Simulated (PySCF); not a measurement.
Bonds broken one at a time in the series cyclopropyl-X. Isolated molecules, 0 K electronic values unless said otherwise. One relaxed conformer stands for each flexible species; it need not be the lowest. Strings in code marks are SMILES.

These are TPSSh-D3(BJ)/def2-TZVP in PySCF 2.14.0 values and carry that method's errors. 

A: whole molecule (`C1C(Cl)C1`)
B: whole molecule (`N#CC1CC1`)
C: radical fragment (`[C]#C`)

Q: Pick the species with the lowest dipole moment.

A: C (0.80 D); next is A (1.97 D).
